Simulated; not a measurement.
in.yaml

```yaml
crystal:
  periodic: [false, false, false]
  atoms:
    - {symbol: B, position_ang: [0.000000, -0.236580, 1.427367]}
    - {symbol: Al, position_ang: [0.000000, 0.116336, -0.597031]}
    - {symbol: H, position_ang: [0.000000, 0.366780, 2.461377]}
    - {symbol: H, position_ang: [0.000000, -0.943450, -1.789164]}
basis:
  gaussian: {orbitals: 6-31G}
magnetization: {spin_polarized: false}
correlation: {method: ccsd_t, electrons: outside_noble_gas}
output: {forces: true}
```

```sh
$ dft run in.yaml --threads 1 --pin off --events-out ev --progress --plain --max-ram 2393MiB
```

Roughly how long does this take on 1 thread of Arm Neoverse V2, shared host, and how much host memory?

0.42 s wall and 0.07 GiB.

```
328 factors; integrals over basis functions are off by at most 2.5e-4 eV
mean field evaluation 1: about -7280.3925 eV, gradient 9.0e0 eV
mean field evaluation 2: about -7280.3934 eV, gradient 9.0e0 eV
mean field evaluation 4: about -7281.0040 eV, gradient 1.0e0 eV
mean field evaluation 8: about -7281.0133 eV, gradient 1.9e-3 eV
mean field evaluation 16: about -7281.0133 eV, gradient 5.8e-6 eV
mean field evaluation 32: about -7279.3958 eV, gradient 1.4e-1 eV
mean field -7281.01329008 eV, -267.5723031624 hartree, gradient 5.8e-6 eV, S^2 0.000000; 1 other end points of the search recorded, 0 dependent functions left out; unrestricted orbitals would lower it
determinant -7281.01329008 eV, -267.5723031624 hartree, with singles and doubles -7284.30442275 eV, -267.6932500571 hartree
determinant -7279.39615637 eV, -267.5128745948 hartree, with singles and doubles -7282.78634197 eV, -267.6374616175 hartree
6 core orbitals not correlated: weight in the atoms' cores, before any rotation towards them, 1.000 or more for the frozen orbitals, at most 0.000 for the correlated occupied ones
reference -7281.01329008 eV, -267.5723031624 hartree; 4, 4 occupied and 16, 16 virtual orbitals, 328 factors
second order -2.37059604 eV of doubles, -0.00000000 eV of singles
cycle   1  -3.29072567 eV  change    4.1e-4 eV  update   1.3e-3
cycle   2  -3.29028469 eV  change    4.4e-4 eV  update   1.1e-3
cycle   3  -3.28993646 eV  change    3.5e-4 eV  update   6.9e-4
cycle   4  -3.29021342 eV  change   -2.8e-4 eV  update   2.8e-4
cycle   5  -3.29039555 eV  change   -1.8e-4 eV  update   6.4e-5
cycle   6  -3.29047349 eV  change   -7.8e-5 eV  update   2.1e-5
cycle   7  -3.29047261 eV  change    8.8e-7 eV  update   6.1e-6
cycle   8  -3.29046684 eV  change    5.8e-6 eV  update   2.7e-6
cycle   9  -3.29046407 eV  change    2.8e-6 eV  update   8.5e-7
cycle  10  -3.29046446 eV  change   -3.9e-7 eV  update   2.8e-7
perturbative correction -0.12032790 eV, -0.0044219689 hartree
the calculation of the forces begins
Total energy: -7284.42408245 eV, -267.6976474700 hartree
Atom 0 at     0.000000    -0.236580     1.427367 Å, force     0.000000    -0.299083     0.472673 eV/Å
Atom 1 at     0.000000     0.116336    -0.597031 Å, force     0.000000     0.513622    -0.350923 eV/Å
Atom 2 at     0.000000     0.366780     2.461377 Å, force     0.000000     0.148955     0.245163 eV/Å
Atom 3 at     0.000000    -0.943450    -1.789164 Å, force     0.000000    -0.363494    -0.366913 eV/Å
Dipole moment:     0.000000     0.056981     0.044343 e Å
```

Forces (eV/Å):
```
B    0.000 -0.299  0.473
Al   0.000  0.514 -0.351
H    0.000  0.149  0.245
H    0.000 -0.363 -0.367
```

The T1 diagnostic is 0.030.

For the same geometry and basis full CI lies 40.3 meV lower. RHF is unstable: UHF (⟨S²⟩ = 0.78) lies 0.60 eV below the lowest RHF solution. Higher spins weren't run at this geometry and may lie near or lower.
